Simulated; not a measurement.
Results of r²SCAN (plane waves, PAW) for 1T (CdI2-type) CdI₂.

Settings: plane-wave cutoff 600 eV, 12×12×6 k mesh (along the axes of the cell as run), Fermi–Dirac smearing 0.01 eV, scalar-relativistic PAW data made under PBE.

Starting structure:

```xyz
3
Lattice="4.2400 0.0000 0.0000 -2.1200 3.6719 0.0000 0.0000 0.0000 6.8600" Properties=species:S:1:pos:R:3 pbc="T T T"
Cd     0.0000     0.0000     0.0000
I      0.0000     2.4480     1.7081
I      2.1200     1.2240     5.1519
```

**Question.** Into what structure does the relaxation of cell and atoms lead at this level, with the symmetry of the start kept?

**Answer.** The volume goes up by 7.3 %; final space group P-3m1.
```xyz
3
Lattice="4.2882 0.0000 0.0000 -2.1441 3.7137 0.0000 0.0000 0.0000 7.1981" Properties=species:S:1:pos:R:3 pbc="T T T"
Cd     0.0000     0.0000     0.0000
I      0.0000     2.4758     1.7152
I      2.1441     1.2379     5.4830
```

Note: the cell comes from a level without a dispersion term, which matters for the spacing of layers, chains or molecules; the cell has widely spaced layers and the level no dispersion term, so their spacing and the moduli can rest on weak binding.
